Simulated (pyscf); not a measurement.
`[CH2]=[C]=[CH2]` + `[H]` [doublet] → `[CH]=[C]=[CH2]` [doublet] + `[H][H]`, a hydrogen abstraction (doublet surface; C–H broken, H–H formed). Single points on ωB97X-D3(BJ)/def2-SVP structures (PySCF, gas phase). Energies in eV from the separated reactants.

Small-basis levels: PySCF, no dispersion term, spherical d functions. Open shells are spin-unrestricted. 

Task: In single points B3LYP/LANL2DZ puts the saddle at 0.25 eV and the reaction energy at -0.56 eV. Should these be trusted to within a few kcal/mol? Compare with ωB97M-D3(BJ)/def2-TZVP.

Result: ωB97M-D3(BJ)/def2-TZVP gives ΔE‡ = 0.49 eV and ΔE = -0.42 eV. B3LYP/LANL2DZ lies 0.24 eV under it in the barrier and 0.15 eV under it in the reaction energy, so on this step it does not hold to within 0.13 eV. ωB97M-D3(BJ)/def2-TZVP has limits of its own. This is the saddle that the search found; another between the same sides may lie lower. The angle at the transferred H is 178°.
